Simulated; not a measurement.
A run on `C#CCC(C)=O` with other settings.

```yaml
crystal:
  periodic: [false, false, false]
  atoms:
    - {symbol: C, position_ang: [-1.468280, -1.563218, -1.157726]}
    - {symbol: C, position_ang: [-0.637984, -1.275642, -0.340411]}
    - {symbol: C, position_ang: [0.353708, -0.915233, 0.652606]}
    - {symbol: C, position_ang: [0.565783, 0.585000, 0.873416]}
    - {symbol: C, position_ang: [0.322531, 1.498710, -0.287818]}
    - {symbol: O, position_ang: [0.947125, 0.972790, 1.945974]}
    - {symbol: H, position_ang: [-2.204434, -1.822743, -1.881309]}
    - {symbol: H, position_ang: [0.121127, -1.357523, 1.623880]}
    - {symbol: H, position_ang: [1.332128, -1.315426, 0.355492]}
    - {symbol: H, position_ang: [0.654771, 2.505050, -0.041859]}
    - {symbol: H, position_ang: [-0.744189, 1.503289, -0.527672]}
    - {symbol: H, position_ang: [0.834615, 1.129843, -1.180574]}
basis:
  gaussian: {orbitals: def2-SVPD, fitting: {mean_field: def2-universal-jkfit}, nuclear_model: gaussian}
hamiltonian: {xc: {name: B3LYP5}}
scf: {lower_state_search: light}
```

```sh
$ dft run in.yaml --threads 4 --pin off --events-out ev --progress --plain --max-ram 10444MiB
```

Shortened log:

```
Functional definition: B3LYP5
560 factors; integrals over basis functions are off by at most 2.3e-1 eV
mean field evaluation 1: about -7308.9542 eV, gradient 6.5e1 eV
mean field evaluation 2: about -7301.6271 eV, gradient 9.0e1 eV
mean field evaluation 4: about -7318.4955 eV, gradient 3.1e0 eV
mean field evaluation 8: about -7318.5168 eV, gradient 1.7e-1 eV
mean field evaluation 16: about -7318.5169 eV, gradient 3.5e-5 eV
mean field -7318.51689679 eV, -268.9505352882 hartree, gradient 3.5e-5 eV, S^2 0.000000; 0 other end points of the search recorded, 0 dependent functions left out
reference -7318.51718220 eV, -268.9505457768 hartree; 22, 22 occupied and 149, 149 virtual orbitals, 560 factors
Total energy: -7318.51718220 eV, -268.9505457768 hartree
```

Hardware: 4 threads of an Intel Xeon 6975P-C on a shared host. Wall time 0.85 s, peak host memory 0.24 GiB.
